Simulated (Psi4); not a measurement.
**HF/STO-3G run of CH5NSi (SMILES C[Si]N)**

What is the vertical ionisation energy of CH5NSi at HF/STO-3G? 

The results are computed with Psi4 1.11.

2 further runs of the same task are left out: 2 set aside as unsound or not needed.

## 1. The molecule

CH5NSi has 8 atoms, charge 0, and is taken as a singlet. As SMILES, `C[Si]N`. The shape is that of a PBE0-D4/def2-TZVP optimisation. This is one conformer, not always the lowest.

Bond lengths: C1–Si2 1.904 Å, Si2–N3 1.709 Å, C1–H4 1.094 Å, C1–H5 1.094 Å, C1–H6 1.098 Å, N3–H7 1.008 Å, N3–H8 1.010 Å. Angles: C1–Si2–N3 98.7°, Si2–C1–H4 115.0°, Si2–C1–H5 110.7°, Si2–C1–H6 107.9°, Si2–N3–H7 121.7°, Si2–N3–H8 126.1°, H4–C1–H5 108.8°, H4–C1–H6 108.0°, H5–C1–H6 106.1°, H7–N3–H8 112.1°.

## 2. Energy and forces at HF/STO-3G

job.py reads:

```python
import psi4

psi4.set_memory('1600 MB')
psi4.set_num_threads(1)
psi4.core.set_output_file('ch5nsi.out', False)

m = psi4.geometry("""
C     -0.660000     0.824700    -0.552100
Si     0.963800     0.653800     0.427700
N      0.932200    -1.034400     0.690700
H     -1.026400    -0.101800    -1.004300
H     -0.562500     1.583400    -1.334100
H     -1.431400     1.195000     0.135900
H      1.651200    -1.501900     1.220100
H      0.225200    -1.675700     0.360300
symmetry c1
no_reorient
no_com
""")

psi4.set_options({
    'puream': True,
    'e_convergence': 1e-09,
    'd_convergence': 1e-08,
    'scf_type': 'pk',
})

e_tot, wfn = psi4.gradient("scf/STO-3G", return_wfn=True)
psi4.oeprop(wfn, "MULLIKEN_CHARGES", "MAYER_INDICES", "QUADRUPOLE", title="SCF")
print('gradient / Eh bohr^-1')
print(e_tot.np.round(6))
print(f'energy = {wfn.energy():.10f} Eh')
```

Command:

```console
$ python job.py
```

ch5nsi.out:

```text
[...]
  Running in c1 symmetry.
[...]
  Nuclear repulsion =  100.369090567137675
[...]
  Multiplicity = 1
[...]
  Nalpha       = 16
  Nbeta        = 16
[...]
    Number of basis functions: 24
[...]
   @RHF iter   1:  -379.62591471654264   -2.57962e+00   6.04133e-03 ADIIS/DIIS
[...]
   @RHF iter  10:  -379.64310651753391   -1.13687e-13   2.14126e-09 DIIS
[...]
  @RHF Final Energy:  -379.64310651753391
   => Energetics <=
    Nuclear Repulsion Energy =            100.3690905671376754
    One-Electron Energy =                -726.7444148938926674
    Two-Electron Energy =                 246.7322178092210265
    Total Energy =                       -379.6431065175339086
[...]
  -Total Gradient:
     Atom            X                  Y                   Z
    ------   -----------------  -----------------  -----------------
       1        0.003703397516     0.000841105273    -0.003316638120
       2       -0.003113287810     0.010243382619    -0.002494954199
       3        0.006254823300    -0.032887896531     0.009200268084
       4       -0.001539838753    -0.009573672058    -0.002816513858
       5        0.001400531122     0.008395558983    -0.005309733052
       6       -0.005460568983     0.005367896206     0.008483919071
       7       -0.004991993042     0.008113743021    -0.004285876699
       8        0.003746936653     0.009499882487     0.000539528771
[...]
 Multipole Moments:
 ------------------------------------------------------------------------------------
     Multipole            Electronic (a.u.)      Nuclear  (a.u.)        Total (a.u.)
 ------------------------------------------------------------------------------------
 L = 1.  Multiply by 2.5417464519 to convert [e a0] to [Debye]
 Dipole X            :        -28.0927060           28.1846982            0.0919922
 Dipole Y            :        -12.3293080           12.0179023           -0.3114058
 Dipole Z            :        -12.8991539           13.0164336            0.1172796
 Magnitude           :                                                    0.3452400
 L = 2.  Multiply by 1.3450342976 to convert [e a0^2] to [Debye ang]
 Quadrupole XX       :       -117.5930818           99.6231015          -17.9699803
 Quadrupole XY       :         22.6651818          -23.3827415           -0.7175597
[...]
  Mulliken Charges: (a.u.)
   Center  Symbol    Alpha    Beta     Spin     Total
       1     C     3.19775  3.19775  0.00000 -0.39551
       2    SI     6.68902  6.68902  0.00000  0.62196
       3     N     3.80979  3.80979  0.00000 -0.61957
       4     H     0.48520  0.48520  0.00000  0.02960
       5     H     0.48359  0.48359  0.00000  0.03281
       6     H     0.48438  0.48438  0.00000  0.03123
       7     H     0.42523  0.42523  0.00000  0.14954
       8     H     0.42504  0.42504  0.00000  0.14992
   Total alpha = 16.00000, Total beta = 16.00000, Total charge =  0.00000
[...]
```

The script printed:

```text
gradient / Eh bohr^-1
[[ 0.003703  0.000841 -0.003317]
 [-0.003113  0.010243 -0.002495]
 [ 0.006255 -0.032888  0.0092  ]
 [-0.00154  -0.009574 -0.002817]
 [ 0.001401  0.008396 -0.00531 ]
 [-0.005461  0.005368  0.008484]
 [-0.004992  0.008114 -0.004286]
 [ 0.003747  0.0095    0.00054 ]]
energy = -379.6431065175 Eh
```

It took 5.1 s on 1 thread of AMD EPYC 7R43 (Zen 3), shared host; peak memory 0.18 GiB.

## 3. The doublet cation: a single-point energy at UHF/STO-3G

ch5nsi.in reads:

```
memory 1.6 GB

molecule system {
  1 2
  C     -0.660000     0.824700    -0.552100
  Si     0.963800     0.653800     0.427700
  N      0.932200    -1.034400     0.690700
  H     -1.026400    -0.101800    -1.004300
  H     -0.562500     1.583400    -1.334100
  H     -1.431400     1.195000     0.135900
  H      1.651200    -1.501900     1.220100
  H      0.225200    -1.675700     0.360300
  symmetry c1
}

set basis STO-3G
set reference uhf
set puream true
set e_convergence 1e-09
set d_convergence 1e-08
set scf_type pk
set maxiter 200

energy("hf")
print_variables()
```

Command:

```console
$ psi4 ch5nsi.in ch5nsi.out -n 1
```

ch5nsi.out:

```text
[...]
  Running in c1 symmetry.
[...]
  Nuclear repulsion =  100.369090567137675
[...]
  Multiplicity = 2
[...]
  Nalpha       = 16
  Nbeta        = 15
[...]
    Number of basis functions: 24
[...]
   @UHF iter   1:  -379.42368907126757   -2.37740e+00   7.78341e-03 DIIS/ADIIS
[...]
   @UHF iter  16:  -379.45738970212597   -5.68434e-13   4.30866e-09 DIIS
[...]
   @S^2 Observed:                7.777999702E-01
[...]
    Orbital Energies [Eh]
    ---------------------
    Alpha Occupied:
       1A    -68.313019     2A    -15.535784     3A    -11.245154
       4A     -6.294880     5A     -4.323354     6A     -4.314190
       7A     -4.310650     8A     -1.308151     9A     -1.131191
      10A     -0.888417    11A     -0.835004    12A     -0.747775
      13A     -0.734811    14A     -0.675555    15A     -0.597487
      16A     -0.561130
    Alpha Virtual:
      17A     -0.059252    18A      0.181123    19A      0.291572
      20A      0.461505    21A      0.483168    22A      0.523260
      23A      0.532384    24A      0.557698
[...]
  @UHF Final Energy:  -379.45738970212597
   => Energetics <=
    Nuclear Repulsion Energy =            100.3690905671376754
    One-Electron Energy =                -716.7917252753272805
    Two-Electron Energy =                 236.9652450060636966
    Total Energy =                       -379.4573897021259654
  UHF NO Occupations:
  HONO-2 :   14  A 1.9965154
  HONO-1 :   15  A 1.9898836
[...]
 Multipole Moments:
 ------------------------------------------------------------------------------------
     Multipole            Electronic (a.u.)      Nuclear  (a.u.)        Total (a.u.)
 ------------------------------------------------------------------------------------
 L = 1.  Multiply by 2.5417464519 to convert [e a0] to [Debye]
 Dipole X            :          4.1072797           -3.5216502            0.5856295
 Dipole Y            :          1.7726850           -1.5048370            0.2678480
 Dipole Z            :          2.0483960           -1.7229946            0.3254014
 Magnitude           :                                                    0.7215196
[...]
```

Wall time 4.2 s (1 thread of AMD EPYC 7R43 (Zen 3), shared host); peak memory 0.18 GiB.

## 4. Summary of results

Level: HF/STO-3G.

| quantity | value |
| --- | --- |
| singlet CH5NSi: total energy | -379.64311 Eh |
| singlet CH5NSi: dipole moment | 0.88 D |
| singlet CH5NSi: HOMO energy | -5.88 eV |
| singlet CH5NSi: LUMO energy | 7.46 eV |
| singlet CH5NSi: HOMO–LUMO gap | 13.35 eV |
| singlet CH5NSi: largest force on an atom | 1.785 eV/Å |
| doublet cation: total energy | -379.45739 Eh |
| doublet cation: HOMO energy (highest over α and β) | -15.27 eV |
| doublet cation: LUMO energy (lowest over α and β) | -4.16 eV |
| doublet cation: ⟨S²⟩ | 0.778 |
| vertical ionisation energy (to the doublet cation) | 5.054 eV |

The vertical ionisation energy comes to 5.05 eV (488 kJ/mol). The largest force (singlet CH5NSi) is 1.79 eV/Å: the shape isn't a stationary point for this species at this level. −ε(HOMO) before ionisation, 5.88 eV, is 0.83 eV above this ionisation energy. In a minimal basis such a difference can be off by several eV, whatever the method.
